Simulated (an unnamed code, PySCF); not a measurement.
Atom: lead atom, Pb (charge 0, triplet).

Property: electron affinity (to the quartet state of charge -1; a negative value means that the extra electron is unbound and the number depends on the basis; each state is the SCF solution reached for its spin), in eV. Cores are frozen in the correlated levels unless marked. UHF or UKS for open shells. No spin-orbit coupling. The frozen core is the preceding noble-gas configuration, with the filled d and f shells of earlier blocks. Past Kr the def2 sets carry scalar-relativistic core potentials. Anions need diffuse functions: def2-D sets add few. CBS(X,Y): correlation extrapolated as X^-3; Hartree-Fock from the larger set. [CCSD(T)-MP2]/basis is that difference in the basis named.

| level | program | electron affinity (eV) |
|---|---|---|
| HF/def2-SVPD | unnamed code | 0.66 |
| HF/def2-TZVPPD | unnamed code | 0.82 |
| PBE0/def2-TZVPD | unnamed code | 1.22 |
| M06-2X/def2-TZVPD | PySCF | 1.08 |
| wB97M-V/def2-TZVPD | unnamed code | 1.10 |
| wB97X-V/def2-TZVPD | unnamed code | 0.99 |
| MP2/def2-SVPD | unnamed code | 0.93 |
| MP2/def2-TZVPPD | unnamed code | 1.14 |
| MP2/def2-QZVPPD | unnamed code | 1.19 |
| MP2/CBS(def2-TZVPPD,def2-QZVPPD) | unnamed code | 1.21 |
| SCS-MP2/def2-SVPD | unnamed code | 0.82 |
| CCSD/def2-QZVPPD | unnamed code | 1.20 |
| CCSD(T)/def2-QZVPPD | unnamed code | 1.24 |
| RI-MP2/CBS(def2-TZVPPD,def2-QZVPPD)+[CCSD(T)-MP2]/def2-TZVPPD | unnamed code | 1.25 |

The unnamed code is a quantum-chemistry and plane-wave program.
